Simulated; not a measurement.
# Molecular dynamics of CH₈OSi

input.yaml

```yaml
crystal:
  periodic: [false, false, false]
  atoms:
    - { symbol: Si, position_ang: [0.0619, 0.3679, 1.448] }
    - { symbol: O, position_ang: [0.3123, -0.2735, -0.4952] }
    - { symbol: C, position_ang: [-0.5023, -0.1102, -1.6262] }
    - { symbol: H, position_ang: [-1.1346, 1.1517, 1.0952] }
    - { symbol: H, position_ang: [1.0134, 1.3631, 1.9273] }
    - { symbol: H, position_ang: [-0.4308, -0.683, 2.3275] }
    - { symbol: H, position_ang: [1.2956, -0.8624, 0.085] }
    - { symbol: H, position_ang: [1.5181, -0.7427, 1.0309] }
    - { symbol: H, position_ang: [-1.4738, -0.5887, -1.4738] }
    - { symbol: H, position_ang: [-0.007, -0.5737, -2.4815] }
    - { symbol: H, position_ang: [-0.6528, 0.9515, -1.8371] }
magnetization:
  spin_polarized: true
basis:
  gaussian: { orbitals: STO-3G }
hamiltonian:
  xc: b3lyp
  dispersion: d4
md:
  timestep: 0.5
  n_steps: 150
  ensemble: nve
  temperature: 100.0
  initial_velocities: maxwell_boltzmann
  seed: 314925
```

Run as:

```bash
$ dft run input.yaml --threads 1 --pin off --max-ram 2048MiB --backend cpu --events-out ev --progress --plain --runs-dir out
```

It starts from a rough guess of a transition structure, not a stationary point.

Output, in part (step lines, the closing report, with atoms numbered from 0):

```
md step     0: t =     0.00 fs  T =   100.0 K  F+E_penalty+E_count = -10956.18639695 eV  E_kin = 0.116334 eV  conserved = -10956.07006295 eV  (22 SCF iters)
md step     1: t =     0.50 fs  T =   100.8 K  F+E_penalty+E_count = -10956.18754436 eV  E_kin = 0.117309 eV  conserved = -10956.07023559 eV  (22 SCF iters)
md step     2: t =     1.00 fs  T =   112.3 K  F+E_penalty+E_count = -10956.20109129 eV  E_kin = 0.130675 eV  conserved = -10956.07041635 eV  (22 SCF iters)
md step     3: t =     1.50 fs  T =   131.9 K  F+E_penalty+E_count = -10956.22407441 eV  E_kin = 0.153485 eV  conserved = -10956.07058977 eV  (22 SCF iters)
md step     4: t =     2.00 fs  T =   157.2 K  F+E_penalty+E_count = -10956.25365148 eV  E_kin = 0.182926 eV  conserved = -10956.07072557 eV  (22 SCF iters)
md step     5: t =     2.50 fs  T =   186.4 K  F+E_penalty+E_count = -10956.28757526 eV  E_kin = 0.216799 eV  conserved = -10956.07077597 eV  (22 SCF iters)
md step     6: t =     3.00 fs  T =   218.4 K  F+E_penalty+E_count = -10956.32480815 eV  E_kin = 0.254057 eV  conserved = -10956.07075134 eV  (22 SCF iters)
md step     7: t =     3.50 fs  T =   253.3 K  F+E_penalty+E_count = -10956.36541497 eV  E_kin = 0.294661 eV  conserved = -10956.07075406 eV  (27 SCF iters)
[... lines left out ...]
Total energy: -10957.55662908 eV, -402.6827788199 hartree
Atom 0 at    -0.245843     0.518198     1.120538 Å, force    -0.186411     0.305516     6.991534 eV/Å
Atom 1 at     0.410583    -0.039607    -0.206685 Å, force    -1.480516    -0.869979    -8.162568 eV/Å
Atom 2 at    -0.675331    -0.060366    -1.364872 Å, force     1.862723    -1.079308     1.210969 eV/Å
Atom 3 at    -1.233108     1.599885     1.344464 Å, force     0.607539    -0.357545    -0.624249 eV/Å
Atom 4 at     1.053523     0.615611     1.806179 Å, force    -0.596401     1.239975     0.172209 eV/Å
Atom 5 at    -0.634098    -0.666287     1.878643 Å, force    -1.107019     0.245034    -0.173691 eV/Å
Atom 6 at     6.651377    -5.030282     1.260848 Å, force    -0.410189     0.313452    -0.290841 eV/Å
Atom 7 at     6.138152    -4.637946     0.897628 Å, force     0.409957    -0.313249     0.290863 eV/Å
Atom 8 at    -1.580285    -0.689571    -1.170030 Å, force     0.378531     0.199573     0.576774 eV/Å
Atom 9 at    -0.138973    -0.587377    -2.170629 Å, force    -0.029237     0.234212    -0.413476 eV/Å
Atom 10 at    -1.052284     0.917977    -1.743036 Å, force     0.551023     0.082317     0.422477 eV/Å
Dipole moment:    -0.324369     0.175887    -0.184592 e Å
```

The steps, from the saved trajectory:

```tsv
time (fs)	T (K)	potential energy less start (eV)	conserved less start (meV/atom)
0	100	0.000	0.00
2.5	186	-0.101	-0.06
5	376	-0.322	-0.06
7.5	708	-0.708	-0.08
10	1092	-1.155	-0.09
12.5	1451	-1.574	-0.21
15	1659	-1.814	-0.10
17.5	1783	-1.958	-0.05
20	1880	-2.074	-0.22
22.5	1912	-2.111	-0.27
25	1804	-1.984	-0.12
27.5	1561	-1.699	-0.01
30	1366	-1.473	-0.02
32.5	1580	-1.723	-0.20
35	1932	-2.134	-0.24
37.5	2049	-2.268	-0.06
40	2050	-2.271	-0.19
42.5	1846	-2.034	-0.22
45	1539	-1.676	-0.15
47.5	1247	-1.334	0.07
50	1213	-1.295	-0.02
52.5	1399	-1.514	-0.18
55	1690	-1.853	-0.30
57.5	1764	-1.937	-0.13
60	1652	-1.806	-0.04
62.5	1591	-1.735	0.00
65	1934	-2.137	-0.31
67.5	2090	-2.318	-0.24
70	1900	-2.096	-0.16
72.5	1451	-1.572	-0.03
75	1276	-1.370	-0.15
```

The run went to its last step. The conserved energy stayed within 0.34 meV per atom of its start (net change -0.15 meV per atom), so the integration is sound. The kinetic energy rose, since the run started high on the potential surface and went downhill. It ends in pieces (CH6OSi + H2), so much of that is their flight and rotation, not heat. A run of 0.075 ps of so small a system gives no equilibrium averages. The orbitals were unrestricted but ended closed-shell. Limits of this set-up: minimal basis.

The planned step would form Si1–H8, O2–H7 and break Si1–O2, H7–H8. These pairs go: Si1–H8 1.88 → 8.21 Å, O2–H7 1.28 → 8.12 Å, Si1–O2 2.06 → 1.58 Å, H7–H8 0.98 → 0.74 Å. In the last frame they stand as before the step (other bonds may differ from the relaxed reactants and products). It ends as CH6OSi + H2. Pairs count as bonded within 1.25 times the sum of covalent radii (0.12 Å more for H–H).

Last frame:

```xyz
11
Properties=species:S:1:pos:R:3
Si -0.246 0.518 1.121
O 0.411 -0.040 -0.207
C -0.675 -0.060 -1.365
H -1.233 1.600 1.345
H 1.054 0.616 1.806
H -0.634 -0.666 1.879
H 6.651 -5.030 1.261
H 6.138 -4.638 0.898
H -1.580 -0.690 -1.170
H -0.139 -0.587 -2.171
H -1.052 0.918 -1.743
```

Time of the run: 4.4 min on 1 thread of Arm Neoverse V2, on a shared host, peak memory 0.11 GiB.
